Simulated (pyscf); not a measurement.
**Four-centre exchange: `[PH3]` + `[OH][SiH3]` → `[PH3]` + `[OH][SiH3]`**

Gas phase, singlet surface, charge 0. Bonds broken: P1–H7, H2–O5. Bonds formed: P1–H2, O5–H7. PySCF, gas phase, ωB97X-D3(BJ)/def2-SVP geometries. MP2 and CC: frozen core, UHF for open shells. ΔMP2 is the change of the MP2 total energy from the triple- to the quadruple-zeta basis.

Transition state (Å):

```xyz
10

P     -1.8112    -1.8962     0.6903
H     -0.4003    -0.3575     0.8390
H     -1.1743    -2.9734     0.0047
H     -2.6697    -1.5537    -0.3995
O      0.1505     0.0337     0.0107
Si    -0.2841     1.6422    -0.5279
H     -0.4048    -0.7868    -0.4238
H      0.3274     1.7832    -1.8684
H      0.3054     2.5654     0.4676
H     -1.7624     1.7348    -0.5730
```

One imaginary mode, 1429i cm⁻¹; descent along it reached the two sides named.

```json
[
 {"bond": "P1–H7", "change": "breaks", "reactant side (Å)": "1.422", "saddle": "2.110", "product side": "3.8"},
 {"bond": "H2–O5", "change": "breaks", "reactant side (Å)": "0.963", "saddle": "1.069", "product side": "2.515"},
 {"bond": "P1–H2", "change": "forms", "reactant side (Å)": "3.8", "saddle": "2.093", "product side": "1.408"},
 {"bond": "O5–H7", "change": "forms", "reactant side (Å)": "2.583", "saddle": "1.082", "product side": "0.962"}
]
```

Electronic energies relative to the separated reactants (eV):

```tsv
level	barrier	reaction energy	reverse barrier
ωB97X-D3(BJ)/def2-TZVP	2.61	0.00	2.61
PBE/def2-TZVP	2.17	0.00	2.17
r²SCAN/def2-TZVP	2.37	0.00	2.37
B3LYP-D3(BJ)/def2-TZVP	2.46	0.00	2.46
PBE0-D3(BJ)/def2-TZVP	2.34	0.00	2.34
M06-2X/def2-TZVP	2.53	0.00	2.53
ωB97M-D3(BJ)/def2-TZVP	2.54	0.00	2.54
HF/def2-TZVP	3.42	0.00	3.42
MP2/def2-QZVPP	2.52	0.00	2.52
CCSD/def2-TZVPP	2.78	0.00	2.78
CCSD(T)/def2-TZVPP	2.63	0.00	2.63
CCSD(T)/def2-TZVPP + ΔMP2(QZVPP)	2.60	0.00	2.60
```

With CCSD(T)/def2-TZVPP + ΔMP2(QZVPP) energies and thermal terms (ideal gas, 1 atm, RRHO with modes under 100 cm⁻¹ raised to 100, one conformer, R ln 2 for chiral ones without a mode under 150 cm⁻¹), in eV:

```json
[
 {"T (K)": "298", "ΔH‡": "2.52", "ΔG‡": "2.93", "ΔH": "0.00", "ΔG": "0.00"},
 {"T (K)": "600", "ΔH‡": "2.54", "ΔG‡": "3.34", "ΔH": "0.00", "ΔG": "0.00"},
 {"T (K)": "900", "ΔH‡": "2.58", "ΔG‡": "3.73", "ΔH": "0.00", "ΔG": "0.00"},
 {"T (K)": "1200", "ΔH‡": "2.61", "ΔG‡": "4.11", "ΔH": "0.00", "ΔG": "0.00"}
]
```

The same reactants have a lower exit, to H₃Si–PH₂ + H₂O (barrier +2.15 eV at ωB97M-D3(BJ)/def2-TZVP, against +2.54 eV here). One saddle was located; it need not be the lowest between these sides. The CCSD(T) − MP2 part came from the unnamed code, without density fitting, on the same reference.
